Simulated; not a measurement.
**quartet C2HO: levels of theory compared**

Wanted: a comparison of 3 runs (U-wB97X/STO-3G, UB2PLYP/STO-3G, UBHLYP/STO-3G) of quartet C2HO. 

The results are computed with an electronic-structure code.

53 further runs of the same task are left out: 1 that didn't finish, 52 set aside as unsound or not needed.

## 1. Starting point

C2HO: 4 atoms, total charge 0, spin state quartet. SMILES of the parent species: `C#C[O]`. The shape is that of a PBE0-D4/def2-TZVP optimisation. That shape belongs to the parent species and isn't relaxed for this state.

Bond lengths: C1–C2 1.288 Å, C2–O3 1.167 Å, C1–H4 1.072 Å. Angles: C1–C2–O3 170.9°, C2–C1–H4 137.7°.

## 2. The energy at U-wB97X/STO-3G (run 1)

Contents of in.yaml:

```yaml
crystal:
  periodic: [false, false, false]
  atoms:
    - {symbol: C, position_ang: [-0.562500, 0.217400, -0.417800]}
    - {symbol: C, position_ang: [0.342300, -0.396600, 0.262400]}
    - {symbol: O, position_ang: [1.068800, -1.106500, 0.836800]}
    - {symbol: H, position_ang: [-0.793100, 1.225500, -0.701600]}
basis:
  gaussian:
    orbitals: STO-3G
magnetization:
  spin_polarized: true
  initial_magnetization: 3
hamiltonian:
  xc: {name: wB97X}
accuracy: high
```

Run with:

```console
$ dft run in.yaml --threads 1 --pin off --max-ram 2610MiB --events-out events.jsonl --progress --plain --runs-dir runs
```

The log of the run:

```text
Warning: RAYON_NUM_THREADS=1 ignored (pool sized by the plan → 1); use --threads N
Functional definition: wB97X
  name "wB97X"
  parameter omega = 0.3/bohr
  parameter cx = 0.157706
  parameter cx1 = 0.726479
  parameter cx2 = 1.04760
  parameter cx3 = -5.70635
  parameter cx4 = 13.2794
  parameter css1 = -4.33879
  parameter css2 = 18.2308
  parameter css3 = -31.7430
  parameter css4 = 17.2901
  parameter cos1 = 2.37031
  parameter cos2 = -11.3995
  parameter cos3 = 6.58405
  parameter cos4 = -3.78132
  exchange = spin_sum(e_x_unif_sr(omega)*poly(b97_u_x, 1 - cx, cx1, cx2, cx3, cx4)) + cx*exact_x_sr(omega)
      + exact_x_lr(omega)
  correlation = spin_sum(e_c_pw_same_spin*poly(b97_u_same, 1, css1, css2, css3, css4))
      + integral(e_c_pw_opposite_spin*poly(b97_u_opposite, 1, cos1, cos2, cos3, cos4))
271 factors; integrals over basis functions are off by at most 2.7e-8 eV
124 factors; integrals over basis functions are off by at most 6.8e-10 eV
mean field evaluation 1: about -4072.6600 eV, gradient 1.0e1 eV
mean field evaluation 2: about -4073.0935 eV, gradient 9.6e0 eV
mean field evaluation 4: about -4073.6495 eV, gradient 5.5e-1 eV
mean field evaluation 8: about -4073.6353 eV, gradient 2.0e-2 eV
mean field evaluation 16: about -4073.6353 eV, gradient 1.0e-4 eV
mean field -4073.63533085 eV, -149.7033371994 hartree, gradient 5.3e-8 eV, S^2 3.769696; 2 other end points of the search recorded, 0 dependent functions left out
reference -4073.63532988 eV, -149.7033371637 hartree; 12, 9 occupied and 4, 7 virtual orbitals, 271 factors
Total energy: -4073.63532988 eV, -149.7033371637 hartree
```

Run time: 6.9 s. Hardware: 1 thread of Arm Neoverse V1, shared host; peak memory 0.31 GiB.

## 3. The energy at UB2PLYP/STO-3G (run 2)

Contents of molecule.yaml:

```yaml
crystal:
  periodic: [false, false, false]
  atoms:
    - {symbol: C, position_ang: [-0.562500, 0.217400, -0.417800]}
    - {symbol: C, position_ang: [0.342300, -0.396600, 0.262400]}
    - {symbol: O, position_ang: [1.068800, -1.106500, 0.836800]}
    - {symbol: H, position_ang: [-0.793100, 1.225500, -0.701600]}
basis:
  gaussian:
    orbitals: STO-3G
magnetization:
  spin_polarized: true
  initial_magnetization: 3
hamiltonian:
  xc: {name: B2PLYP}
correlation:
  frozen_orbitals: {C: 1, H: 0, O: 1}
accuracy: high
```

Run with:

```console
$ dft run molecule.yaml --threads 1 --pin off --max-ram 2610MiB --events-out events.jsonl --progress --plain --runs-dir runs
```

The log of the run, cut to the lines that bear on the results:

```text
Warning: RAYON_NUM_THREADS=1 ignored (pool sized by the plan → 1); use --threads N
Functional definition: B2PLYP
  name "B2PLYP"
[...]
271 factors; integrals over basis functions are off by at most 2.7e-8 eV
[...]
mean field -4067.25560013 eV, -149.4688864201 hartree, gradient 2.7e-8 eV, S^2 3.787599; 2 other end points of the search recorded, 0 dependent functions left out
3 core orbitals not correlated: weight in the atoms' cores, before any rotation towards them, 1.000 or more for the frozen orbitals, at most 0.000 for the correlated occupied ones
reference -4067.25561324 eV, -149.4688869016 hartree; 9, 6 occupied and 4, 7 virtual orbitals, 271 factors
second order -4.27331164 eV of doubles, -0.00000000 eV of singles
Total energy: -4068.40940738 eV, -149.5112880543 hartree
```

Run time: 1.7 s. Hardware: 1 thread of Arm Neoverse V1, shared host; peak memory 0.12 GiB.

## 4. A single-point energy at UBHLYP/STO-3G (run 3)

Contents of run.yaml:

```yaml
crystal:
  periodic: [false, false, false]
  atoms:
    - symbol: C
      position_ang: [-0.562500, 0.217400, -0.417800]
    - symbol: C
      position_ang: [0.342300, -0.396600, 0.262400]
    - symbol: O
      position_ang: [1.068800, -1.106500, 0.836800]
    - symbol: H
      position_ang: [-0.793100, 1.225500, -0.701600]
basis:
  gaussian:
    orbitals: STO-3G
magnetization:
  spin_polarized: true
  initial_magnetization: 3
hamiltonian:
  xc: {name: BHLYP}
accuracy: high
```

Run with:

```console
$ dft run run.yaml --threads 1 --pin off --max-ram 2610MiB --events-out events.jsonl --progress --plain --runs-dir runs
```

The log of the run:

```text
Warning: RAYON_NUM_THREADS=1 ignored (pool sized by the plan → 1); use --threads N
Functional definition: BHLYP
  name "BHLYP"
  parameter a = 0.5
  exchange = (1 - a)*b88_x + a*exact_x
  correlation = lyp_c
271 factors; integrals over basis functions are off by at most 2.7e-8 eV
mean field evaluation 1: about -4071.5368 eV, gradient 8.3e0 eV
mean field evaluation 2: about -4071.9085 eV, gradient 8.0e0 eV
mean field evaluation 4: about -4072.3360 eV, gradient 4.9e-1 eV
mean field evaluation 8: about -4072.3669 eV, gradient 3.6e-2 eV
mean field evaluation 16: about -4072.3670 eV, gradient 6.8e-5 eV
mean field -4072.36695157 eV, -149.6567251206 hartree, gradient 1.3e-8 eV, S^2 3.782362; 2 other end points of the search recorded, 0 dependent functions left out
reference -4072.36696555 eV, -149.6567256344 hartree; 12, 9 occupied and 4, 7 virtual orbitals, 271 factors
Total energy: -4072.36696555 eV, -149.6567256344 hartree
```

It took 1.5 s on 1 thread of Arm Neoverse V1, shared host; peak memory 0.11 GiB.

## 5. The series

```tsv
run	level	frozen core orbitals	energy (Eh)	⟨S²⟩	wall time
1	U-wB97X/STO-3G	–	-149.703337	3.770	6.9 s
2	UB2PLYP/STO-3G	3	-149.511288	3.788	1.7 s
3	UBHLYP/STO-3G	–	-149.656726	3.782	1.5 s
```

## 6. Results

```
           quantity          value
run 3: total energy  -149.65673 Eh
        run 3: ⟨S²⟩          3.782
```

What this shows: Totals of different functionals can't be ranked against each other. In runs 1, 2, 3 the basis is minimal, so the values are rough. All runs together took 10 s, the longest 6.9 s.
